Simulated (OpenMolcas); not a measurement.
# C2H5O (SMILES C[CH]O): a chain of runs, part 2 of 2

OpenMolcas 26.06. Earlier steps stand in the parts before.

## (5) A structure relaxation at CASSCF(3,3)/ANO-RCC-VDZ (DKH2, RICD fitting, 6 states averaged, root 2) (run 16)

File step16.input:

```
&gateway
 coord
 8
 bohr
 C     -0.89357590     1.46733454    -0.59065280
 C      0.37701926    -0.97625141    -0.15321899
 O      1.43451000    -1.38316614     2.18943669
 H     -2.88772829     1.21422462    -1.07682264
 H     -0.02137280     2.51335464    -2.14722021
 H     -0.76728550     2.59569001     1.12005957
 H      0.52933118    -2.41497550    -1.57701425
 H      2.22910204    -3.01619187     2.23545152
 basis=ANO-RCC-VDZ
 group=NoSym
 ricd
>>> COPY $CurrDir/step2.RasOrb $Project.RasOrb
>>> EXPORT MOLCAS_MAXITER=40
>>> Do While

&seward

&rasscf
 fileorb=$Project.RasOrb
 spin=2
 nactel=3 0 0
 inactive=11
 ras2=3
 ciroot=6 6 1
 rlxroot=2
 orblisting=Nothing

&slapaf
>>> EndDo
```

On the command line:

```
export MOLCAS_MEM=1860
pymolcas step16.input > step16.log
```

Standard output:

```text
--- Start Module: gateway ---

                                              &GATEWAY

                       available to each process: 1.9 GB of memory, 1 thread

++    Symmetry information:
      ---------------------

                    Character Table for C1

                             E
                    a        1  x, y, xy, Rz, z, xz, Ry, yz, Rx, I
--

++    Basis set information:
      ----------------------

      Basis set label: C.ANO-RCC...3S2P.

      Electronic valence basis set:
      ------------------
      Associated Effective Charge   6.000000 au
      Associated Actual Charge      6.000000 au
      Nuclear Model: Point charge

      Shell  nPrim  nBasis  Cartesian Spherical Contaminant
         s      14       3        X
         p       9       2        X

      Basis set label: O.ANO-RCC...3S2P.

      Electronic valence basis set:
      ------------------
      Associated Effective Charge   8.000000 au
      Associated Actual Charge      8.000000 au
      Nuclear Model: Point charge

      Shell  nPrim  nBasis  Cartesian Spherical Contaminant
         s      14       3        X
         p       9       2        X

      Basis set label: H.ANO-RCC...2S.

      Electronic valence basis set:
      ------------------
      Associated Effective Charge   1.000000 au
      Associated Actual Charge      1.000000 au
      Nuclear Model: Point charge

      Shell  nPrim  nBasis  Cartesian Spherical Contaminant
         s       8       2        X
--

++    Molecular structure info:
      -------------------------

                    ************************************************
                    **** Cartesian Coordinates / bohr, angstrom ****
                    ************************************************

     Center  Label                x              y              z                     x              y              z
        1      C1              -0.893576       1.467335      -0.590653             -0.472860       0.776480      -0.312560
        2      C2               0.377019      -0.976251      -0.153219              0.199510      -0.516610      -0.081080
        3      O3               1.434510      -1.383166       2.189437              0.759110      -0.731940       1.158600
[... 4 lines of this table left out ...]
        8      H8               2.229102      -3.016192       2.235452              1.179590      -1.596100       1.182950

                    ***************************************
                    *    InterNuclear Distances / bohr    *
                    ***************************************

               1 C1            2 C2            3 O3            4 H4            5 H5            6 H6
    1 C1       0.000000
    2 C2       2.788704        0.000000
    3 O3       4.612400        2.602288        0.000000
    4 H4       2.068108        4.038540        6.008047        0.000000
    5 H5       2.068284        4.038825        6.009082        3.324076        0.000000
    6 H6       2.053210        3.960989        4.671484        3.351271        3.352355        0.000000
    7 H7       4.250871        2.029857        4.008757        5.009749        4.991678        5.836282
    8 H8       6.151422        3.646548        1.816664        7.419537        7.405966        6.458766

               7 H7            8 H8
    7 H7       0.000000
    8 H8       4.217295        0.000000

                    *******************************************
                    *    InterNuclear Distances / angstrom    *
                    *******************************************

               1 C1            2 C2            3 O3            4 H4            5 H5            6 H6
    1 C1       0.000000
    2 C2       1.475719        0.000000
    3 O3       2.440777        1.377071        0.000000
    4 H4       1.094395        2.137103        3.179322        0.000000
    5 H5       1.094489        2.137254        3.179869        1.759025        0.000000
    6 H6       1.086512        2.096065        2.472043        1.773416        1.773990        0.000000
    7 H7       2.249464        1.074154        2.121343        2.651045        2.641482        3.088428
    8 H8       3.255192        1.929670        0.961337        3.926250        3.919068        3.417832

               7 H7            8 H8
    7 H7       0.000000
    8 H8       2.231696        0.000000

                    **************************************
                    *    Valence Bond Angles / degree    *
                    **************************************
                          Atom centers                 Phi
                      2 C2       1 C1       4 H4       111.65
                      2 C2       1 C1       5 H5       111.66
                      2 C2       1 C1       6 H6       108.83
                      4 H4       1 C1       5 H5       106.95
                      4 H4       1 C1       6 H6       108.81
                      5 H5       1 C1       6 H6       108.86
                      1 C1       2 C2       3 O3       117.61
                      1 C1       2 C2       7 H7       123.04
                      3 O3       2 C2       7 H7       119.35
                      2 C2       3 O3       8 H8       109.94

           ***************************************************************
[... 153 lines left out ...]
      Convergence after  4 iterations
[... 12 lines left out ...]
      conf/sym  111     Coeff  Weight
[... 9 lines left out ...]
      printout of CI-coefficients larger than  0.05 for root  3
[... 6 lines left out ...]
      energy=    -153.144854
[... 7 lines left out ...]
      conf/sym  111     Coeff  Weight
[... 9 lines left out ...]
      Natural orbitals and occupation numbers for root  1
[... 11 lines left out ...]
      Natural orbitals and occupation numbers for root  5
[... 13 lines left out ...]
      RASSCF energy for state  2                   -153.33848302
[... 14 lines left out ...]
::    RASSCF root number  3 Total energy:   -153.17269608
[... 3 lines left out ...]
      Von Neumann Entropy (Root   1) =  0.50154
[... 179 lines left out ...]
      Von Neumann Entropy (Root   3) =  1.46522
[... 179 lines left out ...]
      Von Neumann Entropy (Root   5) =  1.16769
[... 180 lines left out ...]
      Natural orbitals for root   1 are written to the RASORB.1 file
[... 3 lines left out ...]
      Natural orbitals for root   5 are written to the RASORB.5 file
[... 3 lines left out ...]
      Spin density orbitals for root   3 are written to the SPDORB.3 file
[... 49 lines left out ...]
     Weights                                   0.167 0.167 0.167 0.167 0.167 0.167
[... 34 lines left out ...]
 Warning perturbation number                     1  might diverge
[... 102 lines left out ...]
 Convergence criterion on gradient/para.<=: 3.0E-04
[... 36 lines left out ...]
Iter      Energy       Change     Norm      Max    Element    Max     Element     Final Energy Update Update   Index
[... 145 lines left out ...]
       +  Value      Threshold Converged? +  Value      Threshold Converged? +
[... 86 lines left out ...]
 Convergence not reached yet!
[... 146 lines left out ...]
Iter      Energy       Change     Norm      Max    Element    Max     Element     Final Energy Update Update   Index
[... 91 lines left out ...]
       +  Value      Threshold Converged? +  Value      Threshold Converged? +
[... 90 lines left out ...]
 Convergence not reached yet!
[... 147 lines left out ...]
Iter      Energy       Change     Norm      Max    Element    Max     Element     Final Energy Update Update   Index
[... 90 lines left out ...]
       +  Value      Threshold Converged? +  Value      Threshold Converged? +
[... 88 lines left out ...]
 Convergence not reached yet!
[... 147 lines left out ...]
Iter      Energy       Change     Norm      Max    Element    Max     Element     Final Energy Update Update   Index
[... 90 lines left out ...]
       +  Value      Threshold Converged? +  Value      Threshold Converged? +
[... 88 lines left out ...]
 Convergence not reached yet!
[... 141 lines left out ...]
Iter      Energy       Change     Norm      Max    Element    Max     Element     Final Energy Update Update   Index
[... 90 lines left out ...]
       +  Value      Threshold Converged? +  Value      Threshold Converged? +
[... 88 lines left out ...]
 Convergence not reached yet!
[... 147 lines left out ...]
Iter      Energy       Change     Norm      Max    Element    Max     Element     Final Energy Update Update   Index
[... 90 lines left out ...]
       +  Value      Threshold Converged? +  Value      Threshold Converged? +
[... 88 lines left out ...]
 Convergence not reached yet!
[... 147 lines left out ...]
Iter      Energy       Change     Norm      Max    Element    Max     Element     Final Energy Update Update   Index
[... 90 lines left out ...]
       +  Value      Threshold Converged? +  Value      Threshold Converged? +
[... 88 lines left out ...]
 Convergence not reached yet!
[... 147 lines left out ...]
Iter      Energy       Change     Norm      Max    Element    Max     Element     Final Energy Update Update   Index
[... 90 lines left out ...]
       +  Value      Threshold Converged? +  Value      Threshold Converged? +
[... 88 lines left out ...]
 Convergence not reached yet!
[... 44 lines left out ...]
--- Start Module: slapaf ---
--- Stop Module: slapaf /rc=_RC_INVOKED_OTHER_MODULE_ ---

--- Start Module: alaska ---
--- Stop Module: alaska /rc=_RC_INVOKED_OTHER_MODULE_ ---

--- Start Module: mclr ---

--- Stop Module: mclr /rc=_RC_ALL_IS_WELL_ ---

--- Start Module: alaska ---
--- Stop Module: alaska /rc=_RC_ALL_IS_WELL_ ---

>>> EXPORT MOLCAS_TRAP = UNKNOWN_VARIABLE

--- Start Module: slapaf ---

**********************************************************************************************************************
*                                    Energy Statistics for Geometry Optimization                                     *
**********************************************************************************************************************
                       Energy     Grad      Grad              Step                 Estimated   Geom       Hessian
Iter      Energy       Change     Norm      Max    Element    Max     Element     Final Energy Update Update   Index
  1   -153.33848302  0.00000000 2.405032 -0.865504 nrc002  -0.119001* nrc002     -153.50101604 RS-RFO  None      0
  2   -153.32988616  0.00859686 0.307358 -0.112444 nrc007   0.088084  nrc016     -153.38825092 RS-RFO  BFGS      0
  3   -153.35069449 -0.02080833 0.200406  0.087417 nrc005  -0.246810* nrc016     -153.37582003 RS-RFO  BFGS      0
[... 36 lines of this table left out ...]
 40   -153.38446032 -0.00059001 0.040065  0.017797 nrc009  -0.221514* nrc018     -153.38533166 RS-RFO  BFGS      0

       +----------------------------------+----------------------------------+
       +    Cartesian Displacements       +    Gradient in internals         +
       +  Value      Threshold Converged? +  Value      Threshold Converged? +
 +-----+----------------------------------+----------------------------------+
 + RMS + 8.9169E-02  1.2000E-03     No    + 9.4434E-03  3.0000E-04     No    +
 +-----+----------------------------------+----------------------------------+
 + Max + 1.2059E-01  1.8000E-03     No    + 1.7797E-02  4.5000E-04     No    +
 +-----+----------------------------------+----------------------------------+

 No convergence after max iterations

*****************************************************************************************************************
*****************************************************************************************************************

++ Geometry section

********************************************************************************
  Geometrical information of the final structure
********************************************************************************

  NOTE: on convergence the final predicted structure will be printed here.
  This is not identical to the structure printed in the head of the output.

 *********************************************************
 * Nuclear coordinates of the final structure / bohr     *
 *********************************************************
  ATOM              X               Y               Z
  C1              -0.940869        1.548812       -0.595233
  C2               0.374586       -0.898554        0.032547
  O3               1.341497       -1.210127        2.155707
[... 4 lines of this table left out ...]
  H8               2.493440       -3.578743        2.152362

 *********************************************************
 * Nuclear coordinates of the final structure / angstrom *
 *********************************************************
  ATOM              X               Y               Z
  C1              -0.497886        0.819596       -0.314984
  C2               0.198222       -0.475494        0.017223
  O3               0.709889       -0.640372        1.140751
[... 4 lines of this table left out ...]
  H8               1.319472       -1.893789        1.138981

                    ***************************************
                    *    InterNuclear Distances / bohr    *
                    ***************************************

               1 C1            2 C2            3 O3            4 H4            5 H5
    1 C1       0.000000
    2 C2       2.848531        0.000000
    3 O3       4.515374        2.353678        0.000000
    4 H4       2.061495        4.053457        5.870585        0.000000
    5 H5       2.054021        4.032616        5.841665        3.328172        0.000000
    6 H6       2.047172        4.039821        4.736788        3.360897        3.340520
    7 H7       4.211540        2.045805        3.850355        4.908871        4.836055
    8 H8       6.755411        4.020767        2.633881        7.908376        7.838077

               6 H6            7 H7            8 H8
    6 H6       0.000000
    7 H7       5.851060        0.000000
    8 H8       7.317510        4.292259        0.000000

                    *******************************************
                    *    InterNuclear Distances / angstrom    *
                    *******************************************

               1 C1            2 C2            3 O3            4 H4            5 H5
    1 C1       0.000000
    2 C2       1.507378        0.000000
    3 O3       2.389433        1.245513        0.000000
    4 H4       1.090896        2.144997        3.106580        0.000000
    5 H5       1.086941        2.133968        3.091276        1.761193        0.000000
    6 H6       1.083317        2.137781        2.506600        1.778510        1.767727
    7 H7       2.228651        1.082593        2.037520        2.597663        2.559130
    8 H8       3.574809        2.127698        1.393790        4.184932        4.147732

               6 H6            7 H7            8 H8
    6 H6       0.000000
    7 H7       3.096247        0.000000
    8 H8       3.872259        2.271366        0.000000

                    **************************************
                    *    Valence Bond Angles / degree    *
                    **************************************
                          Atom centers                 Phi
                      2 C2       1 C1       4 H4       110.26
                      2 C2       1 C1       5 H5       109.62
                      2 C2       1 C1       6 H6       110.14
                      4 H4       1 C1       5 H5       107.94
                      4 H4       1 C1       6 H6       109.77
                      5 H5       1 C1       6 H6       109.08
                      1 C1       2 C2       3 O3       120.15
                      1 C1       2 C2       7 H7       117.81
                      3 O3       2 C2       7 H7       121.98
                      2 C2       3 O3       8 H8       107.31

           ***************************************************************
           *              Valence Dihedral Angles / degree               *
           ***************************************************************
                    Atom centers                       Phi1     Phi2     Theta
           4 H4       1 C1       2 C2       7 H7        110.26   117.81    61.69
           5 H5       1 C1       2 C2       7 H7        109.62   117.81   -57.00
           6 H6       1 C1       2 C2       7 H7        110.14   117.81  -177.02
[... 4 lines of this table left out ...]
           7 H7       2 C2       3 O3       8 H8        121.98   107.31    -0.64
--
--- Stop Module: slapaf /rc=_RC_NOT_CONVERGED_ ---

.#######################.
.# Convergence problem #.
.#######################.

    Timing: Wall=162.13 User=134.56 System=26.95
```

Wall time 2.7 min (1 thread of Arm Neoverse V1, shared host); peak memory 0.084 GiB.

No converged result was reached.

## (6) The series

| run | level | swaps | integral approximation | energy (Eh) | dipole moment (D) of the reference | wall time |
| --- | --- | --- | --- | --- | --- | --- |
| 1 | UHF/ANO-RCC-MB (DKH2) | – | none | -153.369565 | 1.72 | 2.4 s |
| 2 | CASSCF(3,3)/ANO-RCC-VDZ (DKH2, RICD fitting, 6 states averaged) | 2 | RICD | -153.463209 | 2.41 | 10 s |
| 3 | CASSCF(3,3)/ANO-RCC-VDZ (DKH2, RICD fitting, 6 states averaged, second multiplicity 4, second roots 1) | 0 | RICD | -153.463208 | – | 5.7 s |
| 4 | MRCI(3,3)/ANO-RCC-VDZ (DKH2, 2 states averaged) | 0 | none | -153.782151 | 2.21 | 14 s |
| 5 | CASSCF(3,3)/ANO-RCC-VDZ (DKH2, RICD fitting, 6 states averaged) | 0 | RICD | -153.463208 | 2.41 | 4.2 s |
| 6 | CASSCF(3,3)/ANO-RCC-VDZ (DKH2, RICD fitting, root 4, 6 states averaged) | 0 | RICD | -153.144854 | – | 5.1 s |
| 7 | CASPT2(3,3)/ANO-RCC-VDZ (DKH2, RICD fitting, PCM cyclohexane, ipea shift 0.25 Eh, pt2 variant SS, 6 states averaged) | 0 | RICD | -153.784984 | 2.57 | 26 s |
| 8 | CASPT2(3,3)/ANO-RCC-VDZ (DKH2, RICD fitting, fock type G3, ipea shift 0.25 Eh, pt2 variant MS, 6 states averaged) | 0 | RICD | -153.790598 | 2.41 | 4.8 s |
| 9 | MC-PDFT[trevPBE](3,3)/ANO-RCC-VDZ (DKH2, RICD fitting, 6 states averaged) | 0 | RICD | -154.368884 | 2.41 | 6.3 s |
| 10 | CASPT2[IPEA 0](3,3)/ANO-RCC-VDZ (DKH2, RICD fitting, ipea shift 0 Eh, pt2 variant SS) | 0 | RICD | not converged | – | 33 s |
| 11 | CASPT2[IPEA 0.1](3,3)/ANO-RCC-VDZ (DKH2, RICD fitting, ipea shift 0.1 Eh, pt2 variant XMS, real shift 0.3 Eh, 6 states averaged) | 0 | RICD | -153.797095 | 2.41 | 4.5 s |
| 12 | MC-PDFT[ftrevPBE](3,3)/ANO-RCC-VDZ (DKH2, RICD fitting, 6 states averaged) | 0 | RICD | -154.428256 | – | 6.6 s |
| 13 | CASPT2(3,3)/ANO-RCC-VDZ (DKH2, RICD fitting, ipea shift 0.25 Eh, multiplet size 2, pt2 variant SS, 6 states averaged) | 0 | RICD | -153.781204 | – | 4.8 s |
| 14 | CASPT2[IPEA 0](3,3)/ANO-RCC-VDZ (DKH2, RICD fitting, ipea shift 0 Eh, pt2 variant SS) | 0 | RICD | not converged | – | 32 s |
| 15 | CASPT2(3,3)/ANO-RCC-VDZ (DKH2, RICD fitting, ipea shift 0.25 Eh, pt2 variant XDW, 7 states averaged, weight exponent 10) | 0 | RICD | -153.784616 | 2.08 | 6.3 s |
| 16 | CASSCF(3,3)/ANO-RCC-VDZ (DKH2, RICD fitting, 6 states averaged, root 2) | 0 | RICD | not converged | – | 2.7 min |

## (7) Results

What follows sums up all 2 parts.

| quantity | value |
| --- | --- |
| run 15, CASPT2(3,3)/ANO-RCC-VDZ: energy of the lowest of 7 roots | -153.78462 Eh |
| run 15, CASPT2(3,3)/ANO-RCC-VDZ: dipole moment (CASSCF density) | 2.08 D |
| run 15, CASPT2(3,3)/ANO-RCC-VDZ: lowest excitation energy within this active space | 3.44 eV |

In words: In run 1 the basis is minimal, so the values are rough. All runs together took 5.5 min, the longest 2.7 min. 3 of the 16 runs did not end normally.
